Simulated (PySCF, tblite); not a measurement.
# C₄H₂N₂: changes of charge, electronic excitations, EPR parameters

What do calculations give for the changes of charge, electronic excitations, EPR parameters of C₄H₂N₂ (`N#C/C=C/C#N`)?

Programs: tblite 0.8.0 and PySCF 2.14.0, with routines of our own; each step states its level. All values are computed. Atoms count from 0.

### 1 The starting structure

8 atoms, charge 0, multiplicity 1; geometry from: start built from the parent or by distance geometry.

### 2 Geometry optimisation with GFN2-xTB

Job settings and geometry (Å):

```
{"job": {"kind": "relax", "xc": "GFN2-xTB", "basis": "xTB"}, "charge": 0, "multiplicity": 1}
N     -2.984100     0.292400    -0.001200
C     -1.894000    -0.018800    -0.028200
C     -0.483400    -0.424800    -0.033900
C      0.498000     0.460100     0.025000
C      1.886200     0.008200     0.021100
N      2.983700    -0.346700    -0.034900
H     -0.239600    -1.458300    -0.144000
H      0.251300     1.506700     0.147000
```

Run with:

```console
$ OMP_NUM_THREADS=1 python redox_run.py task.json out
```

This one command runs all jobs of the session in turn.

What it wrote:

```text
step      E/eV     max force
  0    -416.37267    3.137
  1    -416.32789    5.310
  2    -416.47943    1.057
  3    -416.49884    1.286
  4    -416.51443    1.265
  5    -416.53501    0.389
  6    -416.53921    0.205
  7    -416.54183    0.152
  8    -416.54301    0.094
  9    -416.54326    0.045
 10    -416.54345    0.053
 11    -416.54373    0.092
 12    -416.54402    0.093
 13    -416.54430    0.061
 14    -416.54459    0.061
 15    -416.54488    0.067
 16    -416.54506    0.050
 17    -416.54511    0.019
 18    -416.54513    0.012
 19    -416.54514    0.018
 20    -416.54516    0.023
 21    -416.54518    0.018
 22    -416.54520    0.015
 23    -416.54523    0.020
 24    -416.54526    0.030
 25    -416.54530    0.029
 26    -416.54532    0.017
 27    -416.54533    0.009
```

Along the way: (the energy doesn't fall at every step)

```csv
step,energy from step 0 (eV),largest force (eV/Å)
0,0.0000,3.1374
1,0.0448,5.3104
2,-0.1068,1.0569
3,-0.1262,1.2863
4,-0.1418,1.2653
5,-0.1623,0.3888
6,-0.1665,0.2054
7,-0.1692,0.1522
8,-0.1703,0.0941
9,-0.1706,0.0446
10,-0.1708,0.0526
11,-0.1711,0.0920
12,-0.1713,0.0929
13,-0.1716,0.0606
14,-0.1719,0.0612
15,-0.1722,0.0666
16,-0.1724,0.0503
17,-0.1724,0.0191
18,-0.1725,0.0122
19,-0.1725,0.0179
20,-0.1725,0.0228
21,-0.1725,0.0182
22,-0.1725,0.0148
23,-0.1726,0.0198
24,-0.1726,0.0297
25,-0.1726,0.0292
26,-0.1726,0.0175
27,-0.1727,0.0086
```

Close pairs (by a distance rule), those that changed most:

```csv
bond,before (Å),after (Å),change (Å)
C1–C2,1.468,1.407,-0.060
C3–C4,1.460,1.408,-0.052
C2–C3,1.323,1.340,+0.018
C2–H6,1.068,1.083,+0.015
N0–C1,1.134,1.146,+0.012
C4–N5,1.155,1.146,-0.009
C3–H7,1.082,1.083,+0.001
```

The next job starts from the end point, and lists it.

### 3 Harmonic vibrations with GFN2-xTB

Job settings and geometry (Å):

```
{"job": {"kind": "ir", "xc": "GFN2-xTB", "basis": "xTB"}, "charge": 0, "multiplicity": 1}
N     -2.949319     0.288434     0.002531
C     -1.849458    -0.033441    -0.022226
C     -0.501070    -0.435857    -0.051449
C      0.506758     0.443167     0.040013
C      1.854654     0.038688     0.009519
N      2.952754    -0.289061    -0.017459
H     -0.324740    -1.499787    -0.149341
H      0.328536     1.506681     0.139282
```

What it wrote:

```text
mode    cm-1     km/mol
  1     112.9     20.81
  2     123.6     20.47
  3     237.5      0.00
  4     358.4      0.00
  5     521.3      7.06
  6     534.0      0.00
  7     546.5     10.74
  8     762.1      0.00
  9     957.6     30.36
 10    1000.1      0.00
 11    1051.6      2.99
 12    1191.9      7.76
 13    1243.5      0.00
 14    1619.9      0.00
 15    2360.0      0.02
 16    2376.1    226.25
 17    3053.4      0.00
 18    3064.7      5.72
ZPE 126.295  H(298)-E 144.332  G(298)-E 51.480 kJ/mol  S 311.42 J/(mol K)
```

Which atoms move in the most intense modes:

```csv
cm⁻¹,km/mol,atoms
113,20.8,"N0 28 %, N5 28 %, C2 20 %, C3 20 %"
124,20.5,"N5 28 %, N0 28 %, C2 19 %, C3 19 %"
521,7.1,"C1 33 %, C4 31 %"
546,10.7,"C4 34 %, C1 34 %, C3 11 %, C2 11 %"
958,30.4,"H7 46 %, H6 46 %"
1192,7.8,"H6 31 %, H7 30 %, C3 16 %, C2 16 %"
2376,226.2,"C1 31 %, C4 30 %, N0 20 %, N5 19 %"
3065,5.7,"H6 48 %, H7 45 %"
```

### 4 Relaxing the molecule at PBE0-D3(BJ)/ma-def2-SVP

Settings changed since step 3:

```diff
@@ -1,2 +1,2 @@
-{"job": {"kind": "ir", "xc": "GFN2-xTB", "basis": "xTB"}, "charge": 0, "multiplicity": 1}
+{"job": {"xc": "PBE0", "basis": "ma-def2-SVP", "d3": "d3bj", "grid": 1, "kind": "geom"}, "charge": 0, "multiplicity": 1}
 N     -2.949319     0.288434     0.002531
```

What it wrote:

```text
step   0  E = -262.56858047  max force = 0.032508
step   1  E = -262.57016586  max force = 0.001923
step   2  E = -262.57017206  max force = 0.000321
optimisation converged
```

It took 17 s on 1 thread of Arm Neoverse N1, shared host; peak memory 0.44 GiB.

Step by step:

```csv
step,energy from step 0 (eV),largest force component (eV/Å)
0,0.0000,1.6716
1,-0.0431,0.0989
2,-0.0433,0.0165
```

Close pairs (by a distance rule), those that changed most:

```csv
bond,before (Å),after (Å),change (Å)
C1–C2,1.407,1.424,+0.016
C3–C4,1.408,1.424,+0.016
N0–C1,1.146,1.159,+0.013
C4–N5,1.146,1.159,+0.013
C2–H6,1.083,1.094,+0.011
C3–H7,1.083,1.094,+0.011
C2–C3,1.340,1.347,+0.006
```

The next job starts from the end point, and lists it.

```csv
at the end point,value
point group (found at 0.08 Å tolerance),C2h
"rotational constants (GHz, main isotopes)","46.447, 1.483, 1.437"
dipole moment (D),0.00
```

### 5 Harmonic vibrations (C4H2N2): PBE0-D3(BJ)/ma-def2-SVP

Job settings and geometry (Å):

```
{"job": {"xc": "PBE0", "basis": "ma-def2-SVP", "d3": "d3bj", "grid": 2, "kind": "hessian"}, "charge": 0, "multiplicity": 1}
N     -2.981148     0.313235     0.002122
C     -1.868362    -0.011599    -0.019695
C     -0.508727    -0.433712    -0.048768
C      0.513799     0.438569     0.037273
C      1.873202     0.015681     0.007931
N      2.985381    -0.311161    -0.014495
H     -0.327845    -1.508610    -0.145595
H      0.333170     1.513501     0.134096
```

What it wrote:

```text
coarse grid: 7712 points
cycle   1  E = -262.4661583533  dE =  8.269e-01  |g| = 5.131e-01  |ddm| = 4.303e+00
cycle   2  E = -262.1126264989  dE =  3.535e-01  |g| = 1.334e+00  |ddm| = 1.898e+00
cycle   3  E = -262.5366890247  dE = -4.241e-01  |g| = 4.223e-02  |ddm| = 1.215e+00
cycle   4  E = -262.5370193267  dE = -3.303e-04  |g| = 2.128e-02  |ddm| = 9.588e-02
cycle   5  E = -262.5371392588  dE = -1.199e-04  |g| = 3.811e-03  |ddm| = 3.692e-02
cycle   6  E = -262.5371429052  dE = -3.646e-06  |g| = 8.206e-04  |ddm| = 6.399e-03
final grid: 77560 points
cycle   7  E = -262.5701732835  dE = -1.211e-05  |g| = 3.787e-03  |ddm| = 4.244e-02
cycle   8  E = -262.5701739171  dE = -6.336e-07  |g| = 3.643e-03  |ddm| = 1.318e-02
cycle   9  E = -262.5701770067  dE = -3.090e-06  |g| = 8.952e-04  |ddm| = 4.963e-03
cycle  10  E = -262.5701771665  dE = -1.597e-07  |g| = 3.162e-04  |ddm| = 1.032e-03
cycle  11  E = -262.5701771906  dE = -2.411e-08  |g| = 3.308e-05  |ddm| = 3.939e-04
cycle  12  E = -262.5701771908  dE = -2.236e-10  |g| = 1.597e-05  |ddm| = 8.404e-05
cycle  13  E = -262.5701771908  dE = -3.166e-11  |g| = 1.093e-05  |ddm| = 2.250e-05
cycle  14  E = -262.5701771909  dE = -2.666e-11  |g| = 7.799e-07  |ddm| = 1.023e-05
converged SCF energy = -262.5701771909

mode    cm-1
  1     126.3
  2     134.6
  3     253.3
  4     386.0
  5     538.4
  6     541.7
  7     569.7
  8     867.2
  9     968.5
 10    1035.1
 11    1051.0
 12    1267.6
 13    1301.0
 14    1707.8
 15    2379.6
 16    2395.2
 17    3213.5
 18    3217.5
ZPE 131.314  H(298)-E 148.901  G(298)-E 56.878 kJ/mol  S 308.65 J/(mol K)
```

Wall time 3.5 min (1 thread of Arm Neoverse N1, shared host); peak memory 1.7 GiB.

Zero-point energy 131.31 kJ/mol (xTB gave 126.30).

### 6 Single point (C4H2N2): wB97X-D3(BJ)/ma-def2-TZVP

Geometry: PBE0-D3(BJ)/ma-def2-SVP.

Settings changed since step 5:

```diff
@@ -1,2 +1,2 @@
-{"job": {"xc": "PBE0", "basis": "ma-def2-SVP", "d3": "d3bj", "grid": 2, "kind": "hessian"}, "charge": 0, "multiplicity": 1}
+{"job": {"kind": "sp", "xc": "wB97X", "basis": "ma-def2-TZVP", "d3": "d3bj", "grid": 2}, "charge": 0, "multiplicity": 1}
 N     -2.981148     0.313235     0.002122
```

What it wrote:

```text
coarse grid: 7712 points
cycle   1  E = -263.1381692131  dE =  1.007e+00  |g| = 7.021e-01  |ddm| = 2.702e+00
cycle   2  E = -262.9840807756  dE =  1.541e-01  |g| = 1.170e+00  |ddm| = 1.475e+00
cycle   3  E = -263.2728943505  dE = -2.888e-01  |g| = 5.388e-02  |ddm| = 7.509e-01
cycle   4  E = -263.2738364270  dE = -9.421e-04  |g| = 1.386e-02  |ddm| = 1.682e-01
cycle   5  E = -263.2739054202  dE = -6.899e-05  |g| = 4.848e-03  |ddm| = 3.573e-02
cycle   6  E = -263.2739140820  dE = -8.662e-06  |g| = 1.337e-03  |ddm| = 1.088e-02
final grid: 77560 points
cycle   7  E = -263.2557139600  dE = -3.160e-05  |g| = 1.627e-03  |ddm| = 1.028e-01
cycle   8  E = -263.2557144499  dE = -4.899e-07  |g| = 1.193e-03  |ddm| = 7.641e-03
cycle   9  E = -263.2557146614  dE = -2.116e-07  |g| = 7.005e-04  |ddm| = 1.294e-03
cycle  10  E = -263.2557147723  dE = -1.108e-07  |g| = 8.807e-05  |ddm| = 7.207e-04
cycle  11  E = -263.2557147750  dE = -2.728e-09  |g| = 2.171e-05  |ddm| = 2.277e-04
converged SCF energy = -263.2557147750
```

Wall time 15 s (1 thread of Arm Neoverse N1, shared host); peak memory 0.7 GiB.

### 7 Single point (C4H2N2+ (doublet)): wB97X-D3(BJ)/ma-def2-TZVP

Geometry: PBE0-D3(BJ)/ma-def2-SVP, that of another charge or spin state.

Settings changed since step 6:

```diff
@@ -1,2 +1,2 @@
-{"job": {"kind": "sp", "xc": "wB97X", "basis": "ma-def2-TZVP", "d3": "d3bj", "grid": 2}, "charge": 0, "multiplicity": 1}
+{"job": {"kind": "sp", "xc": "wB97X", "basis": "ma-def2-TZVP", "d3": "d3bj", "grid": 2}, "charge": 1, "multiplicity": 2}
 N     -2.981148     0.313235     0.002122
```

What it wrote:

```text
final grid: 77560 points
cycle   1  E = -262.8388140349  dE = -2.442e-02  |g| = 1.054e-01  |ddm| = 4.193e-01
cycle   2  E = -262.8418016151  dE = -2.988e-03  |g| = 8.516e-02  |ddm| = 1.923e-01
cycle   3  E = -262.8451051917  dE = -3.304e-03  |g| = 3.424e-02  |ddm| = 6.979e-02
cycle   4  E = -262.8457406124  dE = -6.354e-04  |g| = 1.118e-02  |ddm| = 3.137e-02
cycle   5  E = -262.8459974844  dE = -2.569e-04  |g| = 6.587e-03  |ddm| = 2.230e-02
cycle   6  E = -262.8461331215  dE = -1.356e-04  |g| = 2.420e-03  |ddm| = 1.914e-02
cycle   7  E = -262.8461574816  dE = -2.436e-05  |g| = 1.062e-03  |ddm| = 1.065e-02
cycle   8  E = -262.8461633946  dE = -5.913e-06  |g| = 4.036e-04  |ddm| = 4.270e-03
cycle   9  E = -262.8461639702  dE = -5.756e-07  |g| = 1.409e-04  |ddm| = 1.861e-03
cycle  10  E = -262.8461640279  dE = -5.761e-08  |g| = 7.749e-05  |ddm| = 5.084e-04
cycle  11  E = -262.8461640348  dE = -6.958e-09  |g| = 5.321e-05  |ddm| = 1.827e-04
converged SCF energy = -262.8461640348
```

It took 31 s on 1 thread of Arm Neoverse N1, shared host; peak memory 0.8 GiB.

### 8 Optimising the geometry with GFN2-xTB

This step treats C4H2N2+ (doublet), labelled `N#C[CH][CH+]C#N` (the label fixes atoms and charge, not where charge and spin sit).

Job settings and geometry (Å):

```
{"job": {"kind": "relax", "xc": "GFN2-xTB", "basis": "xTB"}, "charge": 1, "multiplicity": 2}
N     -2.964900     0.307100    -0.003200
C     -1.879100    -0.002900    -0.042700
C     -0.491300    -0.441300    -0.045600
C      0.511300     0.453200     0.016700
C      1.870000     0.011800     0.019300
N      2.974400    -0.312900    -0.023300
H     -0.327400    -1.502800    -0.156600
H      0.344600     1.522500     0.139100
```

What it wrote:

```text
step      E/eV     max force
  0    -401.05960    2.428
  1    -400.97736    4.505
  2    -401.11679    0.777
  3    -401.10902    2.098
  4    -401.13313    0.304
  5    -401.13825    0.205
  6    -401.14178    0.200
  7    -401.14314    0.143
  8    -401.14450    0.122
  9    -401.14498    0.083
 10    -401.14516    0.033
 11    -401.14527    0.038
 12    -401.14544    0.057
 13    -401.14563    0.062
 14    -401.14581    0.046
 15    -401.14595    0.037
 16    -401.14607    0.043
 17    -401.14614    0.034
 18    -401.14617    0.023
 19    -401.14619    0.022
 20    -401.14624    0.042
 21    -401.14639    0.120
 22    -401.14625    0.403
 23    -401.14689    0.204
 24    -401.14732    0.213
 25    -401.12651    1.173
 26    -401.15013    0.287
 27    -401.15102    0.047
 28    -401.15143    0.052
 29    -401.15163    0.096
 30    -401.15188    0.112
 31    -401.15212    0.063
 32    -401.15220    0.030
 33    -401.15231    0.057
 34    -401.15246    0.097
 35    -401.15264    0.108
 36    -401.15282    0.069
 37    -401.15298    0.056
 38    -401.15319    0.084
 39    -401.15348    0.121
 40    -401.15376    0.111
 41    -401.15387    0.056
 42    -401.15389    0.013
 43    -401.15390    0.004
```

Step by step: (not every step is listed) (the energy doesn't fall at every step)

```csv
step,energy from step 0 (eV),largest force (eV/Å)
0,0.0000,2.4278
1,0.0822,4.5048
2,-0.0572,0.7767
3,-0.0494,2.0984
4,-0.0735,0.3045
5,-0.0787,0.2047
6,-0.0822,0.2001
7,-0.0835,0.1425
8,-0.0849,0.1223
11,-0.0857,0.0378
14,-0.0862,0.0459
17,-0.0865,0.0340
20,-0.0866,0.0424
23,-0.0873,0.2036
26,-0.0905,0.2871
29,-0.0920,0.0959
32,-0.0926,0.0301
35,-0.0930,0.1082
38,-0.0936,0.0839
39,-0.0939,0.1212
40,-0.0942,0.1105
41,-0.0943,0.0564
42,-0.0943,0.0135
43,-0.0943,0.0041
```

Distances of close pairs at the start and the end, largest changes first:

```csv
bond,before (Å),after (Å),change (Å)
C1–C2,1.455,1.412,-0.044
C3–C4,1.429,1.411,-0.017
C2–H6,1.080,1.092,+0.012
C4–N5,1.152,1.140,-0.012
C2–C3,1.345,1.335,-0.010
N0–C1,1.130,1.140,+0.010
C3–H7,1.089,1.092,+0.003
```

The end geometry stands in the next job.

### 9 Harmonic vibrations with GFN2-xTB

Job settings and geometry (Å):

```
{"job": {"kind": "ir", "xc": "GFN2-xTB", "basis": "xTB"}, "charge": 1, "multiplicity": 2}
N     -2.945344     0.302479    -0.059681
C     -1.853348    -0.022879    -0.096529
C     -0.503093    -0.429447    -0.034375
C      0.511858     0.432925     0.055427
C      1.863822     0.043648    -0.058131
N      2.956219    -0.282376    -0.062954
H     -0.387389    -1.514704    -0.065520
H      0.394860     1.505083     0.225502
```

What it wrote:

```text
mode    cm-1     km/mol
  1     112.4      9.35
  2     131.8      8.78
  3     248.6      0.02
  4     365.4      2.85
  5     380.8      2.70
  6     462.5     10.27
  7     465.6      0.86
  8     745.9      0.18
  9     848.2     75.89
 10     934.0      0.20
 11    1013.5     20.81
 12    1123.3     28.92
 13    1150.4      0.16
 14    1538.4      5.62
 15    2353.7      1.75
 16    2381.0    103.66
 17    2940.6      1.35
 18    2950.9    159.56
ZPE 120.507  H(298)-E 139.201  G(298)-E 43.668 kJ/mol  S 320.42 J/(mol K)
```

The strongest bands and the atoms that carry them (share of the mass-weighted mode):

```csv
cm⁻¹,km/mol,atoms
112,9.3,"N5 27 %, N0 27 %, C3 21 %, C2 20 %"
132,8.8,"N5 28 %, N0 28 %, C3 19 %, C2 19 %"
462,10.3,"C4 34 %, C1 31 %"
848,75.9,"H6 41 %, H7 41 %"
1014,20.8,"H6 23 %, H7 23 %, C3 14 %, C2 14 %"
1123,28.9,"H6 22 %, H7 22 %, C2 22 %, C3 22 %"
2381,103.7,"C4 30 %, C1 30 %, N5 20 %, N0 20 %"
2951,159.6,"H7 46 %, H6 46 %"
```

### 10 Optimising the geometry at PBE0-D3(BJ)/ma-def2-SVP

This step treats C₄H₂N₂+ (doublet), labelled `N#C[CH][CH+]C#N` (the label fixes atoms and charge, not where charge and spin sit).

Settings changed since step 9:

```diff
@@ -1,2 +1,2 @@
-{"job": {"kind": "ir", "xc": "GFN2-xTB", "basis": "xTB"}, "charge": 1, "multiplicity": 2}
+{"job": {"xc": "PBE0", "basis": "ma-def2-SVP", "d3": "d3bj", "grid": 1, "kind": "geom"}, "charge": 1, "multiplicity": 2}
 N     -2.945344     0.302479    -0.059681
```

What it wrote:

```text
step   0  E = -262.15720027  max force = 0.090037
step   1  E = -262.16694159  max force = 0.022208
step   2  E = -262.16857144  max force = 0.006256
step   3  E = -262.16895385  max force = 0.002594
step   4  E = -262.16897158  max force = 0.001037
step   5  E = -262.16897495  max force = 0.000193
optimisation converged
```

Run time: 61 s. Hardware: 1 thread of Arm Neoverse N1, shared host; peak memory 0.49 GiB.

Step by step:

```csv
step,energy from step 0 (eV),largest force component (eV/Å)
0,0.0000,4.6299
1,-0.2651,1.1420
2,-0.3094,0.3217
3,-0.3198,0.1334
4,-0.3203,0.0533
5,-0.3204,0.0099
```

Distances of close pairs at the start and the end, largest changes first:

```csv
bond,before (Å),after (Å),change (Å)
C2–C3,1.335,1.402,+0.067
C4–N5,1.140,1.174,+0.034
N0–C1,1.140,1.174,+0.034
C1–C2,1.412,1.391,-0.020
C3–C4,1.411,1.391,-0.020
C3–H7,1.092,1.100,+0.008
C2–H6,1.092,1.100,+0.008
```

The final coordinates are the input of the step that follows.

```csv
at the end point,value
point group (found at 0.08 Å tolerance),C2h
"rotational constants (GHz, main isotopes)","42.791, 1.499, 1.449"
⟨S²⟩,0.784
```

### 11 Harmonic vibrations (C4H2N2+ (doublet), N#C[CH][CH+]C#N): PBE0-D3(BJ)/ma-def2-SVP

Job settings and geometry (Å):

```
{"job": {"xc": "PBE0", "basis": "ma-def2-SVP", "d3": "d3bj", "grid": 2, "kind": "hessian"}, "charge": 1, "multiplicity": 2}
N     -2.963146     0.328020    -0.010648
C     -1.843898    -0.025369    -0.037308
C     -0.520938    -0.454852    -0.063746
C      0.533404     0.464233     0.031603
C      1.856285     0.034018     0.015319
N      2.975596    -0.319998     0.004759
H     -0.328563    -1.533587    -0.158262
H      0.341014     1.543107     0.124561
```

What it wrote:

```text
coarse grid: 7712 points
cycle   1  E = -262.0208474434  dE =  1.222e+00  |g| = 4.136e-01  |ddm| = 3.057e+00
cycle   2  E = -261.4814318254  dE =  5.394e-01  |g| = 1.108e+00  |ddm| = 1.673e+00
cycle   3  E = -262.1329423833  dE = -6.515e-01  |g| = 6.195e-02  |ddm| = 1.193e+00
cycle   4  E = -262.1353627088  dE = -2.420e-03  |g| = 2.772e-02  |ddm| = 1.486e-01
cycle   5  E = -262.1359662252  dE = -6.035e-04  |g| = 9.136e-03  |ddm| = 4.985e-02
cycle   6  E = -262.1361098398  dE = -1.436e-04  |g| = 5.856e-03  |ddm| = 2.465e-02
cycle   7  E = -262.1362200193  dE = -1.102e-04  |g| = 2.380e-03  |ddm| = 2.565e-02
cycle   8  E = -262.1362350728  dE = -1.505e-05  |g| = 6.616e-04  |ddm| = 1.255e-02
cycle   9  E = -262.1362363966  dE = -1.324e-06  |g| = 4.721e-04  |ddm| = 4.130e-03
final grid: 77560 points
cycle  10  E = -262.1689782249  dE = -1.317e-05  |g| = 2.405e-03  |ddm| = 3.295e-02
cycle  11  E = -262.1689772246  dE =  1.000e-06  |g| = 2.998e-03  |ddm| = 9.066e-03
cycle  12  E = -262.1689807418  dE = -3.517e-06  |g| = 1.327e-03  |ddm| = 3.830e-03
cycle  13  E = -262.1689815833  dE = -8.415e-07  |g| = 2.164e-04  |ddm| = 1.382e-03
cycle  14  E = -262.1689816189  dE = -3.561e-08  |g| = 9.641e-05  |ddm| = 3.971e-04
cycle  15  E = -262.1689816396  dE = -2.071e-08  |g| = 5.350e-05  |ddm| = 5.083e-04
cycle  16  E = -262.1689816424  dE = -2.831e-09  |g| = 5.358e-05  |ddm| = 1.606e-04
cycle  17  E = -262.1689816454  dE = -2.954e-09  |g| = 1.251e-05  |ddm| = 1.638e-04
cycle  18  E = -262.1689816457  dE = -3.507e-10  |g| = 3.885e-06  |ddm| = 6.514e-05
cycle  19  E = -262.1689816458  dE = -3.661e-11  |g| = 9.223e-07  |ddm| = 1.905e-05
converged SCF energy = -262.1689816458

mode    cm-1
  1      96.4
  2     128.2
  3     234.4
  4     322.3
  5     447.2
  6     525.7
  7     535.1
  8     863.1
  9     917.7
 10    1064.1
 11    1100.9
 12    1258.7
 13    1287.9
 14    1564.7
 15    2197.6
 16    2267.5
 17    3180.0
 18    3182.2
ZPE 126.646  H(298)-E 144.942  G(298)-E 49.706 kJ/mol  S 319.42 J/(mol K)
```

It took 7.4 min on 1 thread of Arm Neoverse N1, shared host; peak memory 1.9 GiB.

Zero-point energy 126.65 kJ/mol (xTB gave 120.51).

### 12 Single point (C4H2N2): wB97X-D3(BJ)/ma-def2-TZVP

Geometry: PBE0-D3(BJ)/ma-def2-SVP, that of another charge or spin state.

Settings changed since step 11:

```diff
@@ -1,2 +1,2 @@
-{"job": {"xc": "PBE0", "basis": "ma-def2-SVP", "d3": "d3bj", "grid": 2, "kind": "hessian"}, "charge": 1, "multiplicity": 2}
+{"job": {"kind": "sp", "xc": "wB97X", "basis": "ma-def2-TZVP", "d3": "d3bj", "grid": 2}, "charge": 0, "multiplicity": 1}
 N     -2.963146     0.328020    -0.010648
```

What it wrote:

```text
coarse grid: 7712 points
cycle   1  E = -263.1280871006  dE =  9.571e-01  |g| = 7.014e-01  |ddm| = 2.711e+00
cycle   2  E = -262.9558412748  dE =  1.722e-01  |g| = 1.202e+00  |ddm| = 1.482e+00
cycle   3  E = -263.2645587510  dE = -3.087e-01  |g| = 5.699e-02  |ddm| = 7.743e-01
cycle   4  E = -263.2656036478  dE = -1.045e-03  |g| = 1.567e-02  |ddm| = 1.833e-01
cycle   5  E = -263.2656904735  dE = -8.683e-05  |g| = 5.257e-03  |ddm| = 4.069e-02
cycle   6  E = -263.2657014302  dE = -1.096e-05  |g| = 1.466e-03  |ddm| = 1.269e-02
cycle   7  E = -263.2657025883  dE = -1.158e-06  |g| = 3.376e-04  |ddm| = 5.007e-03
final grid: 77560 points
cycle   8  E = -263.2471766427  dE = -2.992e-05  |g| = 1.644e-03  |ddm| = 1.059e-01
cycle   9  E = -263.2471771428  dE = -5.001e-07  |g| = 8.868e-04  |ddm| = 8.204e-03
cycle  10  E = -263.2471772720  dE = -1.292e-07  |g| = 5.537e-04  |ddm| = 1.246e-03
cycle  11  E = -263.2471773325  dE = -6.043e-08  |g| = 2.238e-04  |ddm| = 5.922e-04
cycle  12  E = -263.2471773427  dE = -1.022e-08  |g| = 1.845e-05  |ddm| = 2.465e-04
cycle  13  E = -263.2471773429  dE = -2.109e-10  |g| = 7.002e-06  |ddm| = 9.057e-05
converged SCF energy = -263.2471773429
```

Run time: 17 s. Hardware: 1 thread of Arm Neoverse N1, shared host; peak memory 0.68 GiB.

(Part 1 of 3 ends here.)
